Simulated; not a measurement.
in.yaml

```yaml
crystal:
  periodic: [false, false, false]
  atoms:
    - {symbol: Cu, position_ang: [0.000000, 0.015641, 0.350073]}
    - {symbol: N, position_ang: [0.000000, -0.131422, -1.458118]}
    - {symbol: H, position_ang: [0.000000, 0.840171, -1.807978]}
basis:
  gaussian: {orbitals: def2-SVP}
total_charge: 1
magnetization: {spin_polarized: false, initial_magnetization: 2}
correlation: {method: full_ci, electrons: outside_noble_gas}
```

```sh
$ dft run in.yaml --threads 1 --pin off --events-out ev --progress --plain --max-ram 2393MiB
```

(1) One thing in this input was set wrong on purpose, beside settings that are merely unusual. What is the gravest fault, and what does the program do?

## Answers

(1) A method name that the input doesn't accept. How the run ends: refused.
```
Error: YAML parse error: error: line 11 column 23: unknown variant `full_ci`, expected one of mp2, rpa, ccsd, ccsd_t, bccd, bccd_t, ccsdt, ccsdt_q, ccsdt_q_b, ccsdtq, fci, sc_nevpt2, fic_nevpt4_sd, fic_mrcisd_q, fic_mrcisd_q_relaxed
  --> <input>:11:23
   |
 9 | total_charge: 1
10 | magnetization: {spin_polarized: false, initial_magnetization: 2}
11 | correlation: {method: full_ci, electrons: outside_noble_gas}
   |                       ^ unknown variant `full_ci`, expected one of mp2, rpa, ccsd, ccsd_t, bccd, bccd_t, ccsdt, ccsdt_q, ccsdt_q_b, ccsdtq, fci, sc_nevpt2, fic_nevpt4_sd, fic_mrcisd_q, fic_mrcisd_q_relaxed
```

Time and hardware: the CCSD(T)/def2-SVP run behind this (3 atoms in its input) lasted 0.03 s of wall time on one thread of Arm Neoverse V1. The host was shared, and the program was a development build.
